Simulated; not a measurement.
Born–Oppenheimer molecular dynamics of C$_{2}$H$_{7}$B (10 atoms, charge 0, multiplicity 1). It starts from a rough guess of a transition structure, not a stationary point.

These are results of UKS PBE-D4/6-31G, not measurements.

```
ensemble                      : NVE (velocity Verlet)
time step                     : 0.5 fs
steps asked                   : 150
starting velocities drawn for : 300 K
seed                          : 549200
```

First frame:

```xyz
10
Properties=species:S:1:pos:R:3
B 0.095 -0.240 -0.244
H 1.201 -0.008 -1.248
C -0.963 0.378 -1.002
H 0.423 0.591 -1.126
C 0.476 -0.421 1.276
H -1.924 0.657 -0.572
H -1.036 0.434 -2.081
H 0.848 -1.419 1.500
H -0.379 -0.248 1.926
H 1.259 0.277 1.570
```

(1) What does the run give?

(2) What happens to the structure?

(3) How do temperature and energy run in time?

## Answers

(1) The run went to its last step.

| Property | Result |
| --- | --- |
| steps done | 150 |
| time covered | 75 fs |
| mean temperature over the second half | 1728 K |
| spread of the potential energy over the second half | 31.0 meV per atom |
| mean potential energy of the second half above the start | -147.9 meV per atom |

The conserved energy stayed within 0.86 meV per atom of its start (net change -0.38 meV per atom), so the integration is sound. The system heated up, since it started high on the potential surface and ran downhill. A run of 0.075 ps of so small a system gives no equilibrium averages. The orbitals stay closed-shell, which can raise the energy where a bond breaks towards radicals; this wasn't checked here. Limits of this set-up: no polarisation functions.

(2) The step under study would form H2–H4 and break B1–H2, C3–H4. These pairs go: H2–H4 0.99 → 3.21 Å, B1–H2 1.51 → 1.23 Å, C3–H4 1.41 → 1.11 Å. In the last frame they stand as before the step (other bonds may differ from the relaxed reactants and products). Also parted: B1–H4 1.26 → 2.43 Å. It ends as one piece, C2H7B. Pairs count as bonded within 1.25 times the sum of covalent radii (0.12 Å more for H–H). Another seed would give other details.

(3) 
```tsv
time (fs)	T (K)	potential energy less start (eV)	conserved less start (meV/atom)
0.0	300	0.000	0.00
6.0	688	-0.401	0.07
12.0	2302	-2.074	-0.44
18.0	1422	-1.161	-0.05
24.0	2243	-2.012	-0.32
30.0	1214	-0.950	-0.45
36.0	1442	-1.185	-0.37
42.0	1968	-1.726	-0.18
48.0	2247	-2.019	-0.53
54.0	1253	-0.989	-0.34
60.0	1946	-1.707	-0.46
66.0	1626	-1.373	-0.16
72.0	1759	-1.510	-0.20
```

The run took 4.7 min on 1 thread of Arm Neoverse V1, on a shared host, peak memory 0.11 GiB.
